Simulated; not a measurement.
Spinel CdIn₂S₄ was calculated with revPBE (PAW).

Excerpt of the program's output:

```
WARN output.stress: scf.convergence.dr2_threshold = 1.6e-8 eV (the default of a walk held to its f_tol) is looser than the 1.4e-9 eV advised for a printed …
Relaxation: its limit of steps is 80 (relax.max_steps)
Crystal: 14 atoms, lattice volume = 349.304 Å³
Basis set: ecut = 520 eV, 9409 PW (Γ), exchange–correlation on 120×120×120 points (8 copies of the dense FFT grid, shifted against one another)
Bands: 84, of which v1, the nominal top of the filled ones, is band 70 counted from 1 (69 counted from 0)
Symmetry: 48 space group operations
Space group: Fd-3m (ITA 227), of the structure as read, at distance tolerance 7.0e-5 Å
k-points: 16 of 216
Functional: x = revpbe(κ = 1.245, μ = 0.2195149727645171), c = pbe(β = 0.06672455060314922)
SCF iter   1: F=—  HF=-46180.954885 eV  |F-HF|=—  |Δ(HF+E_count)|=         —  Δρ=2.17e-3  dr2=1.25e-2
SCF iter   2: F=—  HF=-46180.957454 eV  |F-HF|=—  |Δ(HF+E_count)|=   2.57e-3  Δρ=1.03e-3  dr2=2.85e-3
  ...
SCF 1 converged in 6 iterations: F = -46180.958626 eV  dr2 = 3.68e-7
Crystal: 14 atoms, lattice volume = 349.304 Å³
Initial density: handed on by an earlier stage of this run
  ...
SCF iter   2: F=-46180.959964 eV  HF=-46180.959964 eV  |F-HF|=8.50e-9  |Δ(HF+E_count)|=   4.00e-5  Δρ=9.34e-7  dr2=5.50e-9
SCF 4 converged in 2 iterations: F = -46180.959964 eV  dr2 = 5.50e-9
relax step   4: F+E_penalty+E_count = -46180.95996364 eV  Δ(F+E_penalty+E_count) = -4.242e-9 eV  max|allowed force component| = 4.021e-4 eV/Å  Δτ_max = 0.0000 Å  (2 SCF iters, accepted)
SCF converged after 2 iterations
Free energy (F): -46180.959964 eV
Internal energy: -46180.959964 eV  (E = F + TS)
E sigma→0 (E₀):  -46180.959964 eV
Fermi energy:    6.247903 eV
--- Forces (eV/Å), atoms counted from 1 ---
  atom   1  Cd    -0.00000000    -0.00000000     0.00000000
  atom   2  Cd     0.00000000     0.00000000     0.00000000
  atom   3  In     0.00000000    -0.00000000    -0.00000000
  atom   4  In     0.00000000    -0.00000000     0.00000000
  atom   5  In     0.00000000    -0.00000000    -0.00000000
  atom   6  In     0.00000000    -0.00000000    -0.00000000
  atom   7  S     -0.00040209     0.00040209    -0.00040209
  atom   8  S     -0.00040209     0.00040209     0.00040209
  atom   9  S     -0.00040209    -0.00040209     0.00040209
  atom  10  S      0.00040209    -0.00040209     0.00040209
  atom  11  S      0.00040209     0.00040209     0.00040209
  atom  12  S     -0.00040209    -0.00040209    -0.00040209
  atom  13  S      0.00040209    -0.00040209    -0.00040209
  atom  14  S      0.00040209     0.00040209    -0.00040209
--- Stress (GPa, compression-positive) ---
       -1.106192      -0.000000      -0.000000
        0.000000      -1.106192       0.000000
       -0.000000       0.000000      -1.106192
  P = ⅓ Tr σ = -1.1062 GPa (-11.062 kbar)
```

Write an input file that could have produced this run (the log leaves some choices open).

This is not unique; one that fits is 
Input:
```yaml
crystal:
  lattice:
    - [0.0, 5.5897321182, 5.5897321182]
    - [5.5897321182, 0.0, 5.5897321182]
    - [5.5897321182, 5.5897321182, 0.0]
  atoms:
    - { symbol: Cd, position: [0.0, 0.0, 0.0] }
    - { symbol: Cd, position: [0.25, 0.25, 0.25] }
    - { symbol: In, position: [0.625, 0.125, 0.625] }
    - { symbol: In, position: [0.125, 0.625, 0.625] }
    - { symbol: In, position: [0.625, 0.625, 0.125] }
    - { symbol: In, position: [0.625, 0.625, 0.625] }
    - { symbol: S, position: [0.3849152361, 0.8452542917, 0.3849152361] }
    - { symbol: S, position: [0.4047457083, 0.8650847639, 0.8650847639] }
    - { symbol: S, position: [0.3849152361, 0.3849152361, 0.8452542917] }
    - { symbol: S, position: [0.8650847639, 0.4047457083, 0.8650847639] }
    - { symbol: S, position: [0.3849152361, 0.3849152361, 0.3849152361] }
    - { symbol: S, position: [0.8650847639, 0.8650847639, 0.8650847639] }
    - { symbol: S, position: [0.8452542917, 0.3849152361, 0.3849152361] }
    - { symbol: S, position: [0.8650847639, 0.8650847639, 0.4047457083] }
basis:
  ecutwfc: 520
  ecutrho_ratio: 4
  xc_grid: 2
kpoints:
  mp_grid: { grid: [6, 6, 6] }
hamiltonian:
  xc: revpbe
  dispersion: none
  pseudopotentials: { kind: paw }
scf:
  occupations: { method: fermi_dirac, width: 0.01 }
output:
  forces: true
  stress: true
  eigenvalues: true
relax:
  f_tol: 0.004
  escape_saddle: false
  max_steps: 80
```

The cell is one volume of an energy–volume scan, off the minimum.

The PAW data were made under PBE.
